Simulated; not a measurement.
## Molecular dynamics of CH4AlCl

The input (input.yaml):

```yaml
crystal:
  periodic: [false, false, false]
  atoms:
    - { symbol: C, position_ang: [-0.721772, 0.530477, -0.289278] }
    - { symbol: Al, position_ang: [0.865822, -0.505881, 0.195288] }
    - { symbol: Cl, position_ang: [0.705712, -2.028358, 1.678306] }
    - { symbol: H, position_ang: [-0.549994, 1.608395, -0.114142] }
    - { symbol: H, position_ang: [-1.61455, 0.228116, 0.281656] }
    - { symbol: H, position_ang: [-0.947299, 0.418216, -1.365635] }
    - { symbol: H, position_ang: [2.323181, -0.318965, -0.431995] }
basis:
  gaussian: { orbitals: "6-31G*" }
hamiltonian:
  xc: pbe
  dispersion: d4
md:
  timestep: 0.5
  n_steps: 500
  ensemble: nve
  temperature: 300.0
  initial_velocities: maxwell_boltzmann
  seed: 194141
  masses: [{ species: H, mass: 2.014 }]
scf:
  lower_state_search: "off"
```

Command:

```bash
$ dft run input.yaml --threads 1 --pin off --max-ram 2048MiB --backend cpu --events-out ev --progress --plain --runs-dir out
```

It starts from a relaxed structure.

Output, in part (step lines, the closing report, with atoms numbered from 0):

```
md step     0: t =     0.00 fs  T =   300.0 K  F+E_penalty+E_count = -20212.24323491 eV  E_kin = 0.193890 eV  conserved = -20212.04934491 eV  (15 SCF iters)
md step     1: t =     0.50 fs  T =   296.2 K  F+E_penalty+E_count = -20212.24073595 eV  E_kin = 0.191419 eV  conserved = -20212.04931685 eV  (18 SCF iters)
md step     2: t =     1.00 fs  T =   285.3 K  F+E_penalty+E_count = -20212.23367619 eV  E_kin = 0.184417 eV  conserved = -20212.04925937 eV  (18 SCF iters)
md step     3: t =     1.50 fs  T =   268.8 K  F+E_penalty+E_count = -20212.22293082 eV  E_kin = 0.173748 eV  conserved = -20212.04918258 eV  (18 SCF iters)
md step     4: t =     2.00 fs  T =   248.5 K  F+E_penalty+E_count = -20212.20968889 eV  E_kin = 0.160591 eV  conserved = -20212.04909800 eV  (19 SCF iters)
md step     5: t =     2.50 fs  T =   226.3 K  F+E_penalty+E_count = -20212.19527242 eV  E_kin = 0.146255 eV  conserved = -20212.04901745 eV  (20 SCF iters)
md step     6: t =     3.00 fs  T =   204.3 K  F+E_penalty+E_count = -20212.18095871 eV  E_kin = 0.132010 eV  conserved = -20212.04894877 eV  (20 SCF iters)
md step     7: t =     3.50 fs  T =   184.0 K  F+E_penalty+E_count = -20212.16783667 eV  E_kin = 0.118938 eV  conserved = -20212.04889884 eV  (20 SCF iters)
[... lines left out ...]
md step   497: t =   248.50 fs  T =   158.5 K  F+E_penalty+E_count = -20212.15145550 eV  E_kin = 0.102461 eV  conserved = -20212.04899430 eV  (19 SCF iters)
md step   498: t =   249.00 fs  T =   158.7 K  F+E_penalty+E_count = -20212.15156881 eV  E_kin = 0.102548 eV  conserved = -20212.04902040 eV  (19 SCF iters)
md step   499: t =   249.50 fs  T =   159.2 K  F+E_penalty+E_count = -20212.15195099 eV  E_kin = 0.102911 eV  conserved = -20212.04904016 eV  (19 SCF iters)
md step   500: t =   250.00 fs  T =   159.7 K  F+E_penalty+E_count = -20212.15228706 eV  E_kin = 0.103240 eV  conserved = -20212.04904747 eV  (19 SCF iters)
Total energy: -20212.15232588 eV, -742.7828976871 hartree
Atom 0 at    -0.723409     0.575797    -0.304306 Å, force     0.451319    -1.066367    -0.546921 eV/Å
Atom 1 at     0.857183    -0.495491     0.202475 Å, force    -0.826160    -0.068192     0.448541 eV/Å
Atom 2 at     0.718216    -2.053968     1.692638 Å, force     0.065692     0.303815    -0.316561 eV/Å
Atom 3 at    -0.535112     1.644543    -0.200083 Å, force    -0.078707     0.378657    -0.120883 eV/Å
Atom 4 at    -1.640903     0.276381     0.181366 Å, force    -0.533818     0.036725     0.716775 eV/Å
Atom 5 at    -0.924724     0.303287    -1.366501 Å, force     0.278859     0.447556     0.006193 eV/Å
Atom 6 at     2.217485    -0.247140    -0.503824 Å, force     0.642815    -0.032195    -0.187144 eV/Å
Dipole moment:    -0.115110     0.325841    -0.283701 e Å
```

The steps, from the saved trajectory:

| time (fs) | T (K) | potential energy less start (eV) | conserved less start (meV/atom) |
| --- | --- | --- | --- |
| 0 | 300 | 0.000 | 0.00 |
| 8 | 126 | 0.113 | 0.04 |
| 16 | 164 | 0.088 | 0.03 |
| 24 | 98 | 0.131 | 0.04 |
| 32 | 222 | 0.051 | 0.04 |
| 40 | 108 | 0.125 | 0.06 |
| 48 | 175 | 0.081 | 0.04 |
| 56 | 72 | 0.148 | 0.07 |
| 64 | 205 | 0.062 | 0.03 |
| 72 | 150 | 0.097 | 0.04 |
| 80 | 191 | 0.071 | 0.02 |
| 88 | 144 | 0.101 | 0.02 |
| 96 | 203 | 0.063 | 0.02 |
| 104 | 125 | 0.113 | 0.03 |
| 112 | 188 | 0.072 | 0.03 |
| 120 | 164 | 0.088 | 0.05 |
| 128 | 158 | 0.092 | 0.06 |
| 136 | 96 | 0.132 | 0.06 |
| 144 | 129 | 0.111 | 0.05 |
| 152 | 135 | 0.107 | 0.06 |
| 160 | 195 | 0.068 | 0.04 |
| 168 | 100 | 0.129 | 0.05 |
| 176 | 118 | 0.118 | 0.04 |
| 184 | 164 | 0.088 | 0.04 |
| 192 | 191 | 0.071 | 0.05 |
| 200 | 102 | 0.128 | 0.06 |
| 208 | 118 | 0.118 | 0.06 |
| 216 | 143 | 0.102 | 0.06 |
| 224 | 179 | 0.079 | 0.06 |
| 232 | 130 | 0.111 | 0.06 |
| 240 | 92 | 0.135 | 0.06 |
| 248 | 159 | 0.091 | 0.05 |

All steps were run. The conserved energy stayed within 0.083 meV per atom of its start (net change 0.043 meV per atom), so the integration is sound. Over the second half the temperature averaged 0.49 of the 300 K drawn at the start: a run that starts near a minimum puts about half its kinetic energy into the potential. A run of 0.25 ps of so small a system gives no equilibrium averages.

The same pairs are bonded in the first frame and the last. Pairs count as bonded within 1.25 times the sum of covalent radii (0.12 Å more for H–H).

Last frame:

```xyz
7
Properties=species:S:1:pos:R:3
C -0.723 0.576 -0.304
Al 0.857 -0.495 0.203
Cl 0.718 -2.054 1.693
H -0.535 1.645 -0.200
H -1.641 0.276 0.181
H -0.925 0.303 -1.367
H 2.217 -0.247 -0.504
```

The run took 8.9 min on 1 thread of Arm Neoverse V1, with other jobs on the host, peak memory 0.089 GiB.
